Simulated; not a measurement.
Born–Oppenheimer molecular dynamics of C2H2O (5 atoms, charge 0, multiplicity 1). It starts from a relaxed structure.

Computed with an electronic-structure code, RKS B3LYP/def2-SVP.

```json
{
 "ensemble": "NVE (velocity Verlet)",
 "time step": "1 fs",
 "steps asked": "300",
 "starting velocities drawn for": "500 K",
 "seed": "978876"
}
```

Frames 1 fs apart, positions in Å.

Velocities at 230.0 fs (Å/ps):

```
C 6.15 0.04 -0.96
C -3.26 -2.63 0.57
O -1.79 2.31 -2.14
H 0.38 5.58 28.17
H -6.25 -11.43 10.45
```

```xyz
5
Properties=species:S:1:pos:R:3 time_fs=230.0 energy_less_start_eV=0.092 T=268
C -1.026 0.009 -0.383
C 0.066 -0.027 0.104
O 1.091 -0.240 0.849
H -1.954 0.064 -0.965
H 1.796 0.414 0.723
5
Properties=species:S:1:pos:R:3 time_fs=231.0 energy_less_start_eV=0.099 T=249
C -1.021 0.009 -0.385
C 0.062 -0.030 0.105
O 1.090 -0.238 0.848
H -1.950 0.070 -0.935
H 1.789 0.402 0.733
5
Properties=species:S:1:pos:R:3 time_fs=232.0 energy_less_start_eV=0.114 T=211
C -1.018 0.009 -0.388
C 0.060 -0.033 0.107
O 1.089 -0.236 0.846
H -1.943 0.075 -0.902
H 1.787 0.396 0.741
5
Properties=species:S:1:pos:R:3 time_fs=233.0 energy_less_start_eV=0.127 T=181
C -1.016 0.010 -0.392
C 0.059 -0.036 0.109
O 1.088 -0.235 0.845
H -1.940 0.081 -0.872
H 1.791 0.398 0.746
5
Properties=species:S:1:pos:R:3 time_fs=234.0 energy_less_start_eV=0.123 T=189
C -1.016 0.010 -0.397
C 0.059 -0.038 0.112
O 1.088 -0.234 0.845
H -1.947 0.087 -0.847
H 1.800 0.406 0.749
5
Properties=species:S:1:pos:R:3 time_fs=235.0 energy_less_start_eV=0.107 T=228
C -1.016 0.011 -0.402
C 0.059 -0.041 0.116
O 1.089 -0.234 0.845
H -1.967 0.094 -0.830
H 1.810 0.418 0.749
5
Properties=species:S:1:pos:R:3 time_fs=236.0 energy_less_start_eV=0.094 T=262
C -1.017 0.012 -0.408
C 0.059 -0.044 0.120
O 1.090 -0.234 0.845
H -1.996 0.102 -0.818
H 1.816 0.428 0.747
5
Properties=species:S:1:pos:R:3 time_fs=237.0 energy_less_start_eV=0.090 T=272
C -1.018 0.013 -0.414
C 0.059 -0.046 0.124
O 1.093 -0.234 0.847
H -2.027 0.111 -0.808
H 1.813 0.434 0.744
5
Properties=species:S:1:pos:R:3 time_fs=238.0 energy_less_start_eV=0.091 T=271
C -1.021 0.014 -0.420
C 0.059 -0.048 0.128
O 1.098 -0.233 0.848
H -2.051 0.118 -0.798
H 1.804 0.435 0.740
5
Properties=species:S:1:pos:R:3 time_fs=239.0 energy_less_start_eV=0.089 T=277
C -1.024 0.015 -0.427
C 0.057 -0.050 0.131
O 1.103 -0.233 0.851
H -2.065 0.125 -0.786
H 1.790 0.434 0.734
5
Properties=species:S:1:pos:R:3 time_fs=240.0 energy_less_start_eV=0.082 T=294
C -1.028 0.017 -0.434
C 0.054 -0.052 0.134
O 1.109 -0.233 0.853
H -2.067 0.131 -0.773
H 1.776 0.436 0.726
5
Properties=species:S:1:pos:R:3 time_fs=241.0 energy_less_start_eV=0.072 T=319
C -1.032 0.018 -0.440
C 0.049 -0.054 0.136
O 1.116 -0.234 0.856
H -2.059 0.135 -0.758
H 1.767 0.444 0.717
```

Of the whole run (300 fs, mean temperature of the second half 253 K): The conserved energy stayed within 0.78 meV per atom of its start (net change 0.48 meV per atom), so the integration is sound. The temperature averaged 0.51 of the 500 K drawn at the start: a run that starts near a minimum puts about half its kinetic energy into the potential. A run of 0.3 ps of so small a system gives no equilibrium averages.

Run time: 4.1 min on 1 CPU thread of a shared host.
